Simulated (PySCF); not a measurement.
Donors bound to In(F)3. Isolated molecules, 0 K electronic values unless said otherwise. One relaxed conformer stands for each flexible species; it need not be the lowest. Strings in code marks are SMILES.

Excitations are Tamm–Dancoff values on a coarser integration grid. The basis has no diffuse functions, so Rydberg states are missing or too high.

A: free base CH3OH
B: adduct with pyridine ([In(F)3(pyridine)])
C: adduct with CH3CN ([In(F)3(CH3CN)])
D: free base N(CH3)3

### Question
Rank these by T1 excitation (TDA) (lowest first), as PBE-D3(BJ)/def2-TZVP // PBE0-D4/def2-SVP (PySCF 2.14.0) gives it.

### Answer
B (4.26 eV), D (5.00 eV), C (5.12 eV), A (6.16 eV)
